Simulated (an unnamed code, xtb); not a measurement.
## C4H8ClF: 8 structures ranked

8 gas-phase structures of C4H8ClF, from a drawn sample of its isomers (lower ones may exist). Each was relaxed with GFN2-xTB; where two conformers were screened, the lower at r2SCAN-D4/def2-SVP is listed:

A. `C[C@H](F)CCCl`, a singlet
B. `CC[C@](C)(F)Cl`, a singlet
C. `C[C@H](Cl)CCF`, a singlet
D. `CC(C)(F)CCl`, a singlet
E. `CC(C)(Cl)CF`, a singlet
F. `C[C@H](CF)CCl`, a singlet
G. `CC(C)[C@H](F)Cl`, a singlet
H. `C[C@H](Cl)[C@@H](C)F`, a singlet

Question: Which do you expect lowest at r2SCAN-D4/def2-SVP, and how would the others follow?

Answer: Calculated order at r2SCAN-D4/def2-SVP: B (0.0), D (11.3), H (16.6), G (19.6), E (20.0), A (28.8), C (34.6), F (39.1) kJ/mol. Less than 1 kcal/mol parts H and G; G and E, so the order within those pairs means little.

Energies above the lowest of each column, in kJ/mol; the last columns are at PBE-D3(BJ)/def2-SVP geometries and were run for some of them only (a dash: not run or not comparable):

```tsv
structure	GFN2-xTB	HF/STO-3G	r2SCAN-D4/def2-SVP	PBE-D3(BJ)/def2-SVP	CCSD(T)/def2-SVP + ΔMP2/def2-TZVPP
B	0.1	0.0	0.0	0.0	0.0
D	4.6	19.6	11.3	12.0	1.4
H	5.6	21.1	16.6	15.5	8.2
G	13.3	16.2	19.6	16.0	14.8
E	0.0	25.2	20.0	20.6	9.1
A	14.6	21.5	28.8	27.2	–
C	13.5	30.3	34.6	–	–
F	18.2	33.5	39.1	–	–
```

Every level run on B puts it lowest or level with the lowest. CCSD(T)/def2-SVP + ΔMP2/def2-TZVPP orders those it was run on as B (0.0), D (1.4), H (8.2), E (9.1), G (14.8) kJ/mol. Less than 1 kcal/mol parts B and D; H and E, so the order within those pairs means little. Flexible structures stand in one conformer each, not always the lowest. Frequencies (GFN2-xTB) were run for B, D, E, G, H alone. ΔMP2 is the change of the MP2 energy from the smaller to the larger basis.

Over these structures GFN2-xTB departs from r2SCAN-D4/def2-SVP by 6.6 kJ/mol on average once a common shift is removed. The r2SCAN-D4/def2-SVP energy: about 2.2 s on a shared host (unnamed code).

Hardware for the timed runs behind this: 2 threads of Intel Xeon at 2.7 GHz. The machines were shared with other jobs. The unnamed code was a development build.
